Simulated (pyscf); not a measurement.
Optimised with ωB97X-D3(BJ)/def2-SVP in PySCF.

### Question
For the elementary gas-phase step H₂N–Ti(NH₂)(NH₂)–NH₂ (SMILES [NH2][Ti]([NH2])([NH2])[NH2]) + H₃C–CH₂–NH–CH₂–CH₃ (SMILES CCNCC) -> H₃C–CH₂–N(CH₂–CH₃)–Ti(NH₂)(NH₂)–NH₂ (SMILES CC[N](CC)[Ti]([NH2])([NH2])[NH2]) + NH₃ (SMILES N) (singlet surface; N–Ti, H–N broken, N–Ti, H–N formed), what barrier and reaction energy does ωB97M-D3(BJ)/def2-TZVP give, measured from the separated reactants?

### Answer
ΔE‡ = 7.3 kcal/mol, ΔE = -2.0 kcal/mol. Zero-point energy shifts the barrier by -0.5 kcal/mol. It is a four-centre exchange, with an imaginary mode of 1322i cm⁻¹. On the reactant side the descent ends in an adduct with a N–Ti contact, 9.3 kcal/mol under the separated species and 13.5 kcal/mol under the saddle at ωB97X-D3(BJ)/def2-TZVP. On the product side the descent ends in an adduct with a N–Ti contact, 10.2 kcal/mol under the separated species and 18.4 kcal/mol under the saddle at ωB97X-D3(BJ)/def2-TZVP. What is counted as formed (N–Ti) is already present as a longer contact in the reactant adduct; forming that adduct is a step of its own. What is counted as broken (N–Ti) persists as a longer contact in the product adduct; parting that adduct is a step of its own. At ωB97X-D3(BJ) the barrier from the zero used here is 4.3 kcal/mol. H₃C–CH₂–NH–CH₂–CH₃ lies 6.7 kcal/mol over its isomer H₃C–CH(CH₃)–CH₂–NH₂, and others may lie lower still (electronic energy, ωB97M-D3(BJ)). This is the saddle that the search found; another between the same sides may lie lower.
